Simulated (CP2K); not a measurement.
**BSi2H5 (SMILES B[Si][SiH3]) at AM1**

Aim: the vertical electron affinity of BSi2H5 at AM1, from 2 runs. 

Program for the calculation: CP2K 2026.2.

**1. The molecule**

The species is BSi2H5 (8 atoms), meant as a triplet with charge 0. SMILES: `B[Si][SiH3]`. Geometry: relaxed at GFN2-xTB.

Bond lengths: B1–Si2 1.900 Å, Si2–Si3 2.285 Å, B1–H4 1.175 Å, B1–H5 1.178 Å, Si3–H6 1.474 Å, Si3–H7 1.474 Å, Si3–H8 1.476 Å. Angles: B1–Si2–Si3 141.2°, Si2–B1–H4 121.9°, Si2–B1–H5 120.1°, Si2–Si3–H6 115.5°, Si2–Si3–H7 115.3°, Si2–Si3–H8 108.9°, H4–B1–H5 117.9°, H6–Si3–H7 105.0°, H6–Si3–H8 105.6°, H7–Si3–H8 105.7°.

**2. Energy and gradient at AM1**

Contents of calc.inp:

```
&GLOBAL
   PROJECT_NAME calc
   RUN_TYPE ENERGY_FORCE
   PRINT_LEVEL MEDIUM
&END GLOBAL

&FORCE_EVAL
   METHOD Quickstep
   &DFT
      CHARGE 0
      MULTIPLICITY 3
      UNRESTRICTED_KOHN_SHAM T
      # Quickstep
      &QS
         METHOD AM1
         EPS_DEFAULT 1.0E-10
         &SE
            &COULOMB
               CUTOFF [angstrom] 50
               RC_RANGE [angstrom] 0
            &END COULOMB
            &EXCHANGE
               CUTOFF [angstrom] 50
               RC_RANGE [angstrom] 0
            &END EXCHANGE
         &END SE
      &END QS
      # no periodic images
      &POISSON
         PERIODIC NONE
         POISSON_SOLVER ANALYTIC
      &END POISSON
      # self-consistent field
      &SCF
         SCF_GUESS ATOMIC
         EPS_SCF 1.0E-06
         MAX_SCF 100
         &DIAGONALIZATION
            ALGORITHM STANDARD
         &END DIAGONALIZATION
         &MIXING
            METHOD DIRECT_P_MIXING
            ALPHA 0.4
         &END MIXING
      &END SCF
      # extra output
      &PRINT
         &MOMENTS
            PERIODIC F
            REFERENCE COM
            MAX_MOMENT 1
         &END MOMENTS
         &MO ON
            ENERGIES T
            OCCUPATION_NUMBERS T
            NDIGITS 6
            &EACH
               QS_SCF 0
            &END EACH
            ADD_LAST NUMERIC
         &END MO
         &HIRSHFELD OFF
         &END HIRSHFELD
      &END PRINT
   &END DFT
   # atoms, cell and kinds
   &SUBSYS
      # vacuum box
      &CELL
         ABC [angstrom] 14.2 14.6 14.9
         PERIODIC NONE
      &END CELL
      &COORD
         B     -1.214800     1.179280    -1.509830
         Si    -0.509170    -0.340700    -0.613990
         Si     0.886490    -0.907610     1.104050
         H     -1.955700     1.078350    -2.416250
         H     -0.913400     2.263890    -1.161740
         H      0.479260    -0.429380     2.437030
         H      2.283890    -0.465610     0.950980
         H      0.943430    -2.378220     1.209760
      &END COORD
      &TOPOLOGY
         &CENTER_COORDINATES
         &END CENTER_COORDINATES
      &END TOPOLOGY
   &END SUBSYS
   # extra output
   &PRINT
      &FORCES ON
      &END FORCES
   &END PRINT
&END FORCE_EVAL
```

Started as:

```
$ OMP_NUM_THREADS=1 cp2k.psmp -i calc.inp -o calc.out
```

Standard output:

```text
CP2K| version string:                                       CP2K version 2026.2
[...]
 GLOBAL| Method name                                                        CP2K
[...]
 GLOBAL| Run type                                                   ENERGY_FORCE
[...]
                             - Atoms:                                          8
[...]
                             - Spherical basis functions:                     17
[...]
 Number of electrons:                                                          9
[...]
     1 P_Mix/Diag. 0.40E+00    0.0     0.43032683        -7.8326303627 -7.83E+00
[...]
    19 DIIS/Diag.  0.20E-06    0.0     0.00000060       -11.1100014674 -1.94E-11
  *** SCF run converged in    19 steps ***
  Core-core repulsion energy [eV]:                            530.26541177083027
  Core Hamiltonian energy [eV]:                              -419.19475382962179
  Two-electron integral energy [eV]:                         -826.77834503513168
  Electronic energy [eV]:                                    -832.58392634718757
  Total energy [eV]:                                         -302.31851457635742
  Atomic reference energy [eV]:                               305.28464415163802
  Heat of formation [kcal/mol]:                                68.40057836573435
[...]
 SE_DIPOLE| Moment [Debye]          0.10916822      -0.03389606       0.13197021
 SE_DIPOLE| Derivative [a.u.]       0.00000000       0.00000000       0.00000000
 ENERGY| Total FORCE_EVAL ( QS ) energy [hartree]            -11.110001467403622
 FORCES| Atomic forces [hartree/bohr]
 FORCES|   Atom     x               y               z               |f|
 FORCES|      1  1.57960408E-02 -2.37350031E-02  1.98613692E-02   3.47467878E-02
 FORCES|      2 -1.97198174E-02  1.91576822E-02 -2.44876032E-02   3.68175324E-02
 FORCES|      3  1.58962130E-02 -6.24671679E-03  1.94649631E-02   2.58958654E-02
 FORCES|      4 -6.61628361E-03 -2.65755996E-03 -8.06706374E-03   1.07663992E-02
 FORCES|      5  1.94244214E-03  9.13823616E-03  2.19363701E-03   9.59648295E-03
 FORCES|      6 -2.70797718E-03  1.21315353E-03 -3.12308998E-03   4.30796622E-03
 FORCES|      7 -2.49114865E-03  1.17211127E-03 -3.23063002E-03   4.24460089E-03
 FORCES|      8 -2.09946905E-03  1.95809673E-03 -2.61158238E-03   3.88101477E-03
 FORCES| Sum     6.07153217E-17 -6.24500451E-17 -6.93889390E-17
 FORCES| Total atomic force                                       1.11360600E-16
[...]
```

It took 1.4 s on 1 thread of Intel Xeon Platinum 8259CL at 2.50GHz (Skylake/Cascade Lake), shared host; peak memory 0.18 GiB.

**3. The doublet anion**

Contents of mol.inp:

```
&FORCE_EVAL
  METHOD QS
  &DFT
    CHARGE -1
    MULTIPLICITY 2
    SPIN_POLARIZED T
    &QS
      METHOD AM1
      EPS_DEFAULT 1.0E-10
      &SE
        &COULOMB
          CUTOFF [angstrom] 50
          RC_RANGE [angstrom] 0
        &END COULOMB
        &EXCHANGE
          CUTOFF [angstrom] 50
          RC_RANGE [angstrom] 0
        &END EXCHANGE
      &END SE
    &END QS
    ! cluster boundary conditions
    &POISSON
      PERIODIC NONE
      POISSON_SOLVER ANALYTIC
    &END POISSON
    &SCF
      SCF_GUESS ATOMIC
      EPS_SCF 1.0E-06
      MAX_SCF 150
      ADDED_MOS 8
      &DIAGONALIZATION
        ALGORITHM STANDARD
      &END DIAGONALIZATION
      &MIXING
        METHOD DIRECT_P_MIXING
        ALPHA 0.4
      &END MIXING
    &END SCF
    &PRINT
      &MOMENTS
        PERIODIC F
        REFERENCE COM
        MAX_MOMENT 1
      &END MOMENTS
      &MO ON
        ENERGIES T
        OCCUPATION_NUMBERS T
        NDIGITS 6
        &EACH
          QS_SCF 0
        &END EACH
        ADD_LAST NUMERIC
      &END MO
      &HIRSHFELD OFF
      &END HIRSHFELD
    &END PRINT
  &END DFT
  &SUBSYS
    &CELL
      ABC 14.2 14.6 14.9
      PERIODIC NONE
    &END CELL
    &COORD
      B     -1.214800     1.179280    -1.509830
      Si    -0.509170    -0.340700    -0.613990
      Si     0.886490    -0.907610     1.104050
      H     -1.955700     1.078350    -2.416250
      H     -0.913400     2.263890    -1.161740
      H      0.479260    -0.429380     2.437030
      H      2.283890    -0.465610     0.950980
      H      0.943430    -2.378220     1.209760
    &END COORD
    &TOPOLOGY
      &CENTER_COORDINATES
      &END CENTER_COORDINATES
    &END TOPOLOGY
  &END SUBSYS
  &PRINT
    &FORCES ON
    &END FORCES
  &END PRINT
&END FORCE_EVAL

&GLOBAL
  PROJECT_NAME mol
  RUN_TYPE ENERGY_FORCE
  PRINT_LEVEL MEDIUM
&END GLOBAL
```

Started as:

```
$ OMP_NUM_THREADS=1 cp2k.psmp -i mol.inp > mol.out 2>&1
```

Standard output:

```text
CP2K| version string:                                       CP2K version 2026.2
[...]
 GLOBAL| Method name                                                        CP2K
[...]
 GLOBAL| Run type                                                   ENERGY_FORCE
[...]
                             - Atoms:                                          8
[...]
                             - Spherical basis functions:                     17
[...]
 Number of electrons:                                                          9
[...]
     1 P_Mix/Diag. 0.40E+00    0.0     0.42803531        -7.9364407227 -7.94E+00
[...]
    21 DIIS/Diag.  0.10E-06    0.0     0.00000034       -11.1798668648 -2.57E-12
  *** SCF run converged in    21 steps ***
  Core-core repulsion energy [eV]:                            530.26541177083027
  Core Hamiltonian energy [eV]:                              -440.81099575918859
  Two-electron integral energy [eV]:                         -787.34812946870136
  Electronic energy [eV]:                                    -834.48506049353921
  Total energy [eV]:                                         -304.21964872270905
  Atomic reference energy [eV]:                               305.28464415163802
  Heat of formation [kcal/mol]:                                24.55937997540578
[...]
 SE_DIPOLE| Moment [Debye]         -1.84334195       0.81223514      -2.27232269
 SE_DIPOLE| Derivative [a.u.]       0.00000000       0.00000000       0.00000000
 ENERGY| Total FORCE_EVAL ( QS ) energy [hartree]            -11.179866864780067
 FORCES| Atomic forces [hartree/bohr]
 FORCES|   Atom     x               y               z               |f|
 FORCES|      1  2.98777801E-02 -5.57555300E-02  3.77718944E-02   7.36754836E-02
 FORCES|      2 -2.50777152E-02  3.94190834E-02 -3.14574741E-02   5.63234286E-02
 FORCES|      3  7.73688495E-03 -3.29485488E-03  9.40294827E-03   1.26147094E-02
 FORCES|      4 -9.43314257E-03  1.84543324E-03 -1.16031433E-02   1.50672737E-02
 FORCES|      5  3.22503895E-04  1.48504072E-02  8.56941215E-05   1.48541558E-02
 FORCES|      6 -7.21009978E-04  4.67237079E-04 -1.95950478E-03   2.13958521E-03
 FORCES|      7 -1.74470497E-03  4.48803962E-04 -1.01449265E-03   2.06751439E-03
 FORCES|      8 -9.60596215E-04  2.01942012E-03 -1.22592200E-03   2.55023282E-03
 FORCES| Sum     9.19403442E-17  2.01227923E-16  2.23779328E-16
 FORCES| Total atomic force                                       3.14679030E-16
[...]
```

Run time: 1.2 s. Hardware: 1 thread of Intel Xeon Platinum 8259CL at 2.50GHz (Skylake/Cascade Lake), shared host; peak memory 0.18 GiB.

**4. Results**

At AM1:

```
                                                 quantity          value
                             triplet BSi2H5: total energy   -11.11000 Eh
                            triplet BSi2H5: dipole moment         0.17 D
       triplet BSi2H5: HOMO energy (highest over α and β)       -9.25 eV
triplet BSi2H5: heat of formation at this unrelaxed shape  68.4 kcal/mol
                 triplet BSi2H5: largest force on an atom     1.893 eV/Å
                              doublet anion: total energy   -11.17987 Eh
        doublet anion: HOMO energy (highest over α and β)       -2.21 eV
         doublet anion: LUMO energy (lowest over α and β)        4.45 eV
 doublet anion: heat of formation at this unrelaxed shape  24.6 kcal/mol
                  doublet anion: largest force on an atom     3.789 eV/Å
        vertical electron affinity (to the doublet anion)       1.901 eV
```

At fixed nuclei the extra electron is bound by 1.90 eV (183 kJ/mol). The largest force (triplet BSi2H5) is 1.89 eV/Å: the shape isn't a stationary point for this species at this level. A minimal valence basis can't be trusted even for the sign of an electron affinity.
